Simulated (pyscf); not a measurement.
5 gas-phase steps of one pattern: addition across a multiple bond or ene-type step on the singlet surface, H–H broken and H–Mo + H–O or H–O + H–W formed. Optimised with ωB97X-D3(BJ)/def2-SVP in PySCF. Electronic energies in kcal/mol, from the separated reactants; ΔE‡ and ΔE at ωB97M-D3(BJ)/def2-TZVP. Rows were drawn at random from the steps of this pattern with a verified saddle, stable references and no exit in the data more than 5 kcal/mol lower.

```json
[
 {"row": "1", "step": "O=W(=O)(OH)–OH + H₂ → O=WH(OH)(OH)–OH", "ΔE": "+4.4", "ΔE‡": "35.9"},
 {"row": "2", "step": "O=W(=O)(Cl)–Cl + H₂ → O=WH(OH)(Cl)–Cl", "ΔE": "+5.4", "ΔE‡": "36.7"},
 {"row": "3", "step": "O=Mo(=O)(F)–F + H₂ → O=MoH(OH)(F)–F", "ΔE": "+7.6", "ΔE‡": "37.9"},
 {"row": "4", "step": "O=Mo(=O)(OH)–Cl + H₂ -> O=MoH(OH)(OH)–Cl", "ΔE": "+9.8", "ΔE‡": "37.7"},
 {"row": "5", "step": "O=Mo(=O)(OH)–OH + H₂ → O=MoH(OH)(OH)–OH", "ΔE": "+10.5", "ΔE‡": "?"}
]
```

**Question.** From a straight line through the complete rows, estimate the missing barrier and say how far the line can be trusted.

**Answer.** Over the 4 complete rows the means are +6.8 (ΔE) and 37.0 (ΔE‡); least squares gives b = 0.34 and a = 34.7 kcal/mol, with residuals of 0.4 kcal/mol (root mean square; largest 0.6, row 3). For row 5: 34.7 + 0.34 × (+10.5) = 38.3 kcal/mol, an extrapolation. The computed barrier is 41.2 kcal/mol, 2.9 over the line. The miss is far larger than the residuals: a close fit to four rows doesn't show that the line holds for another step, even just past their range. Each barrier is that of the saddle found. In row 5 that saddle leads to a higher-lying arrangement of the product than the one behind ΔE, so part of the miss may come from this mismatch and not from the line. Elements past Kr carry the def2 core potentials, without spin-orbit coupling.
